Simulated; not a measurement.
Molecule: CHO, charge 0, multiplicity 2. It need not be the lowest isomer of its formula. 
Geometry from a B3LYP-D3(BJ)/def2-TZVP optimisation:
SMILES: [CH][O]
```xyz
3

C     -0.0532    -0.0464    -0.5816
O     -0.0624     0.0024     0.5892
H      0.8184     0.2590    -1.2239
```
Charge 0, spin multiplicity 2.

Property: vertical ionisation energy (to the singlet state of charge +1; each state is the SCF solution reached for its spin; for the singlet the Hartree-Fock reference is unstable and T1 is 0.023), in eV. Cores are frozen in the correlated levels unless marked. Open shells are spin-unrestricted. No spin-orbit coupling. Non-relativistic. CBS(X,Y): correlation extrapolated as X^-3; Hartree-Fock from the larger set.

```
level             program  vertical ionisation energy (eV)
----------------  -------  -------------------------------
SVWN5/def2-TZVPD  unnamed                             9.47
```

Question: Predict the CCSD(T)/CBS(aug-cc-pVTZ,aug-cc-pVQZ) result.

Answer: 9.27 eV
